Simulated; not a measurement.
# Molecular dynamics of CH$_{3}$ClF

Input file:

```yaml
crystal:
  periodic: [false, false, false]
  atoms:
    - { symbol: H, position_ang: [-0.0764, -0.784, -0.1049] }
    - { symbol: Cl, position_ang: [-0.1219, -2.5304, -0.2555] }
    - { symbol: C, position_ang: [-0.007, 0.5977, 0.007] }
    - { symbol: F, position_ang: [0.7533, 0.8431, 1.0808] }
    - { symbol: H, position_ang: [-1.0278, 0.929, 0.1709] }
    - { symbol: H, position_ang: [0.4798, 0.9446, -0.8984] }
magnetization:
  spin_polarized: true
  initial_magnetization: 1
basis:
  gaussian: { orbitals: def2-SVP }
hamiltonian:
  xc: pbe0
  dispersion: d4
md:
  timestep: 0.5
  n_steps: 150
  ensemble: nve
  temperature: 100.0
  initial_velocities: maxwell_boltzmann
  seed: 785290
```

Run as:

```bash
$ dft run input.yaml --threads 1 --pin off --max-ram 2048MiB --backend cpu --events-out ev --progress --plain --runs-dir out
```

It starts from a rough guess of a transition structure, not a stationary point.

Output, in part (one step line in 6, the closing report, with atoms numbered from 0):

```
md step     0: t =     0.00 fs  T =   100.0 K  F+E_penalty+E_count = -16308.21842505 eV  E_kin = 0.051704 eV  conserved = -16308.16672105 eV  (48 SCF iters)
md step     6: t =     3.00 fs  T =   275.4 K  F+E_penalty+E_count = -16308.30914257 eV  E_kin = 0.142400 eV  conserved = -16308.16674304 eV  (39 SCF iters)
md step    12: t =     6.00 fs  T =   631.2 K  F+E_penalty+E_count = -16308.49534644 eV  E_kin = 0.326359 eV  conserved = -16308.16898731 eV  (42 SCF iters)
md step    18: t =     9.00 fs  T =   146.1 K  F+E_penalty+E_count = -16308.24026413 eV  E_kin = 0.075518 eV  conserved = -16308.16474586 eV  (49 SCF iters)
md step    24: t =    12.00 fs  T =   626.1 K  F+E_penalty+E_count = -16308.49211290 eV  E_kin = 0.323722 eV  conserved = -16308.16839139 eV  (43 SCF iters)
md step    30: t =    15.00 fs  T =   301.0 K  F+E_penalty+E_count = -16308.32226921 eV  E_kin = 0.155633 eV  conserved = -16308.16663654 eV  (39 SCF iters)
md step    36: t =    18.00 fs  T =   236.9 K  F+E_penalty+E_count = -16308.28936485 eV  E_kin = 0.122476 eV  conserved = -16308.16688846 eV  (32 SCF iters)
md step    42: t =    21.00 fs  T =   290.2 K  F+E_penalty+E_count = -16308.31692392 eV  E_kin = 0.150066 eV  conserved = -16308.16685747 eV  (29 SCF iters)
md step    48: t =    24.00 fs  T =   393.8 K  F+E_penalty+E_count = -16308.37074281 eV  E_kin = 0.203623 eV  conserved = -16308.16711983 eV  (29 SCF iters)
md step    54: t =    27.00 fs  T =   441.3 K  F+E_penalty+E_count = -16308.39501004 eV  E_kin = 0.228149 eV  conserved = -16308.16686119 eV  (33 SCF iters)
md step    60: t =    30.00 fs  T =   475.3 K  F+E_penalty+E_count = -16308.41324680 eV  E_kin = 0.245739 eV  conserved = -16308.16750823 eV  (31 SCF iters)
md step    66: t =    33.00 fs  T =   260.4 K  F+E_penalty+E_count = -16308.30111982 eV  E_kin = 0.134662 eV  conserved = -16308.16645765 eV  (26 SCF iters)
md step    72: t =    36.00 fs  T =   390.5 K  F+E_penalty+E_count = -16308.36924373 eV  E_kin = 0.201894 eV  conserved = -16308.16734950 eV  (30 SCF iters)
md step    78: t =    39.00 fs  T =   436.5 K  F+E_penalty+E_count = -16308.39261288 eV  E_kin = 0.225682 eV  conserved = -16308.16693135 eV  (31 SCF iters)
md step    84: t =    42.00 fs  T =   447.0 K  F+E_penalty+E_count = -16308.39816507 eV  E_kin = 0.231112 eV  conserved = -16308.16705356 eV  (34 SCF iters)
md step    90: t =    45.00 fs  T =   348.0 K  F+E_penalty+E_count = -16308.34737271 eV  E_kin = 0.179905 eV  conserved = -16308.16746764 eV  (37 SCF iters)
md step    96: t =    48.00 fs  T =   265.8 K  F+E_penalty+E_count = -16308.30455689 eV  E_kin = 0.137452 eV  conserved = -16308.16710461 eV  (43 SCF iters)
md step   102: t =    51.00 fs  T =   306.2 K  F+E_penalty+E_count = -16308.32571672 eV  E_kin = 0.158340 eV  conserved = -16308.16737654 eV  (35 SCF iters)
md step   108: t =    54.00 fs  T =   174.2 K  F+E_penalty+E_count = -16308.25664694 eV  E_kin = 0.090056 eV  conserved = -16308.16659144 eV  (34 SCF iters)
md step   114: t =    57.00 fs  T =   345.2 K  F+E_penalty+E_count = -16308.34575363 eV  E_kin = 0.178476 eV  conserved = -16308.16727724 eV  (33 SCF iters)
md step   120: t =    60.00 fs  T =   418.4 K  F+E_penalty+E_count = -16308.38354150 eV  E_kin = 0.216353 eV  conserved = -16308.16718875 eV  (33 SCF iters)
md step   126: t =    63.00 fs  T =   307.8 K  F+E_penalty+E_count = -16308.32639017 eV  E_kin = 0.159139 eV  conserved = -16308.16725121 eV  (34 SCF iters)
md step   132: t =    66.00 fs  T =   135.0 K  F+E_penalty+E_count = -16308.23645654 eV  E_kin = 0.069810 eV  conserved = -16308.16664674 eV  (28 SCF iters)
md step   138: t =    69.00 fs  T =   310.0 K  F+E_penalty+E_count = -16308.32731229 eV  E_kin = 0.160269 eV  conserved = -16308.16704324 eV  (29 SCF iters)
md step   144: t =    72.00 fs  T =   509.1 K  F+E_penalty+E_count = -16308.43054758 eV  E_kin = 0.263205 eV  conserved = -16308.16734281 eV  (34 SCF iters)
md step   150: t =    75.00 fs  T =   440.1 K  F+E_penalty+E_count = -16308.39464931 eV  E_kin = 0.227552 eV  conserved = -16308.16709763 eV  (30 SCF iters)
Total energy: -16308.39466633 eV, -599.3224497608 hartree
Atom 0 at     0.196298    -1.018818     0.158373 Å, force    -0.324799     0.533211    -0.232224 eV/Å
Atom 1 at    -0.134609    -2.447876    -0.272830 Å, force     0.098050     0.043393     0.101050 eV/Å
Atom 2 at     0.033933     0.327807     0.072210 Å, force     0.704695    -0.010351     0.632842 eV/Å
Atom 3 at     0.741757     0.915693     1.062082 Å, force    -0.586282    -0.442917    -0.787008 eV/Å
Atom 4 at    -1.038207     0.497498     0.124720 Å, force    -0.461664    -0.105558     0.508793 eV/Å
Atom 5 at     0.394271     0.556410    -0.930270 Å, force     0.570000    -0.017778    -0.223454 eV/Å
Dipole moment:    -0.113161     0.440370    -0.144426 e Å
```

The run went to its last step. The conserved energy stayed within 0.5 meV per atom of its start (net change -0.063 meV per atom), so the integration is sound. The system heated up, since it started high on the potential surface and ran downhill. A run of 0.075 ps of so small a system gives no equilibrium averages.

The step under study would form H1–C3 and break H1–Cl2. These pairs go: H1–C3 1.39 → 1.36 Å, H1–Cl2 1.75 → 1.53 Å. In the last frame they stand as before the step (other bonds may differ from the relaxed reactants and products). These pairs come and go: their bonding changes 7 times, last at 73 of 75 fs, so the outcome isn't settled. It ends as CH2F + ClH. Pairs count as bonded within 1.25 times the sum of covalent radii (0.12 Å more for H–H).

Last frame:

```xyz
6
Properties=species:S:1:pos:R:3
H 0.196 -1.019 0.158
Cl -0.135 -2.448 -0.273
C 0.034 0.328 0.072
F 0.742 0.916 1.062
H -1.038 0.497 0.125
H 0.394 0.556 -0.930
```

The run took 11 min on 1 CPU thread of a shared host.
